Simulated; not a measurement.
**Question.** Name a neutral molecule of C, N and H with HOMO–LUMO gap (B3LYP/def2-TZVPP) between 7.00 and 7.30 eV and size of the dipole moment (PBE/def2-TZVPP) between 1.15 and 1.45 D (PBE0-D4/def2-TZVP geometry).

**Answer.** `CNCN` (7.09 eV, 1.36 D); `CC(N)N` (7.17 eV, 1.22 D); `CC1CCN1` (7.00 eV, 1.22 D); `CCC(C)N` (7.25 eV, 1.18 D). Other molecules can fit too; these were computed, each in one conformer that needn't be the lowest.

B3LYP here is the variant with VWN-RPA as its local correlation; programs differ in this.

Wall-clock times of runs on species here: PBE0-D4/def2-TZVP vibrational analysis (3 runs), 2.9 to 4 min each. They ran on 2 to 4 threads of various Arm Neoverse and Intel Xeon processors. Shared hosts; development build.
